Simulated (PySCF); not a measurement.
**Unknown compound**

Molecular formula: C3H6O3. Simulated spectra:

1H NMR (400 MHz, computed): δ 5.23 (s, 6H).

13C{1H} NMR (computed): δ 96.2 (3C).

PySCF 2.14.0 with density-fitted response routines calculation with shieldings: GIAO PBE0/pcSseg-1, B3LYP/pcJ-1 coupling constants (without the spin–dipole term) and structure optimised with GFN2-xTB; no relativistic terms, fast rotation and ring inversion assumed for equivalent nuclei, isolated molecule, one computed conformer.

Shifts are taken against calculated references (same method and geometry level): TMS for 1H (σ = 31.72 ppm), 13C (σ = 186.93 ppm).

**Question.** Propose a structure and justify it.

**Answer.** 
Rings plus π bonds: 1 (1 ring in the answer). 1 carbon signal for 3 carbons: some carbons are equivalent by symmetry or fast rotation. Carbon types of the structure: 3 × CH2, which accounts for all hydrogens. δC 96.2: sp3 carbon bearing two oxygens; 2 electronegative neighbours deshield it. δH 5.23: hydrogen on an sp3 carbon bearing two oxygens; its carbon carries O, which withdraws density.

The compound is `O1COCOC1`.

This is the structure that produced the data.

Shifts are as computed. Against solution values, carbons near 30 ppm lie about +3 ppm off and those near 130 ppm about +5 ppm. Of 1211 compounds with measured shifts, 218 miss one by over three times the rms of a fit or turn the order of signals round; such compounds aren't used in these exercises.

Wall-clock times with 12 atoms in the input: PBE0/pcSseg-1 NMR shielding, 12 s; B3LYP/pcJ-1 indirect spin-spin coupling, 24 s. They ran on one thread (processor not recorded). Each time covers all that its run computed.
